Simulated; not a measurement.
# C₄H₄F₂: an energy map over two coordinates

How does the energy of C4H4F2, SMILES CC#CC(F)F change over two coordinates at once? A grid of runs gives the map.

Program: an electronic-structure code. Level of theory: RKS PBE-D4/def2-SVP. These are calculated values, not measurements.

**1. Where the work starts**

SMILES `CC#CC(F)F`, 10 atoms, charge 0, spin multiplicity 1.

Atoms are counted from 1 here; the program's logs count them from 0.

Bond lengths: C1–C2 1.454 Å, C1–H7 1.110 Å, C1–H8 1.110 Å, C1–H9 1.110 Å, C2–C3 1.223 Å, C3–C4 1.464 Å, C4–F5 1.371 Å, C4–F6 1.371 Å, C4–H10 1.116 Å. Angles: C2–C1–H7 111.5°, C2–C1–H8 111.1°, C2–C1–H9 110.9°, H7–C1–H8 107.9°, H7–C1–H9 107.8°, H8–C1–H9 107.7°, C1–C2–C3 178.6°, C2–C3–C4 177.9°, C3–C4–F5 110.8°, C3–C4–F6 110.7°, C3–C4–H10 112.0°, F5–C4–F6 107.7°, F5–C4–H10 107.7°, F6–C4–H10 107.7°.

Coordinates:

```xyz
10
C4H4F2
C    -0.48424   -1.62562    1.22220
C    -0.12530   -0.51182    0.36000
C     0.15526    0.44160   -0.35295
C     0.54165    1.56886   -1.20280
F    -0.18014    1.57088   -2.36872
F     0.30727    2.75994   -0.56457
H     0.33372   -2.37329    1.28122
H    -1.39193   -2.14315    0.84826
H    -0.69721   -1.27452    2.25342
H     1.62391    1.53592   -1.47297
```

This geometry comes from a loose relaxation at PBE in a small basis, which is not shown.

**3. The grid**

- angle C1–C2–C3 (carried through 180): 15 values from 140.0 to 220.0 °
- change of the bonds C2–C1, C2–C3, all alike: 15 values from −0.147 to 0.228 Å

Nothing else is relaxed (all other coordinates rigid). Energies count from the relaxed molecule at the same level. Points are written as (first, second).

(The set-up runs are not shown.)

**4. Point (180.0°, −0.013 Å)**

input.yaml

```yaml
crystal:
  periodic: [false, false, false]
  atoms:
    - { symbol: C, position_ang: [-0.489866, -1.61354, 1.213487] }
    - { symbol: C, position_ang: [-0.133599, -0.500749, 0.371102] }
    - { symbol: C, position_ang: [0.13731, 0.442042, -0.337537] }
    - { symbol: C, position_ang: [0.522811, 1.562017, -1.19751] }
    - { symbol: F, position_ang: [-0.205532, 1.556877, -2.359423] }
    - { symbol: F, position_ang: [0.295907, 2.759332, -0.568609] }
    - { symbol: H, position_ang: [0.331926, -2.357304, 1.268961] }
    - { symbol: H, position_ang: [-1.391846, -2.132953, 0.828341] }
    - { symbol: H, position_ang: [-0.711104, -1.275736, 2.247283] }
    - { symbol: H, position_ang: [1.603466, 1.521861, -1.473141] }
basis:
  gaussian: { orbitals: def2-SVP }
hamiltonian:
  xc: pbe
  dispersion: d4
output:
  forces: true
```

Command:

```console
> dft run input.yaml --threads 1 --pin off --max-ram 2560MiB --backend cpu --events-out ev --progress --plain --runs-dir out
```

The session goes on with these runs: all other points of the grid.

**Question.** What will these runs give? Wanted: lowest point; highest computed point; largest force on an atom.

As calculated:

```
                       quantity                                                                            value
                   lowest point                                                    (180.0°, 0.013 Å), 1.1 kJ/mol
         highest computed point                                  (220.0°, −0.147 Å), 285 kJ/mol above the lowest
largest force on an atom (eV/Å)  1.1 at (191.4°, 0.013 Å) to 24.5 at (220.0°, −0.147 Å); 1.3 at the lowest point
        time for the whole task                                                 8.7 min on 1 thread, shared host
```

In words: The lowest computed point is at (180.0°, 0.013 Å), 1.1 kJ/mol from the relaxed molecule at the same level. The grid is coarse, so the true minimum lies between grid points and may sit elsewhere than the lowest one. No other kind of well shows on this grid. The highest computed point, (220.0°, −0.147 Å), lies 285 kJ/mol above the lowest. Round the minimum the two coordinates are nearly uncoupled.

Hardware used for the timed run behind this: one thread of Intel Xeon Platinum 8488C (Sapphire Rapids). The machine was shared with other jobs. The program was a development build.
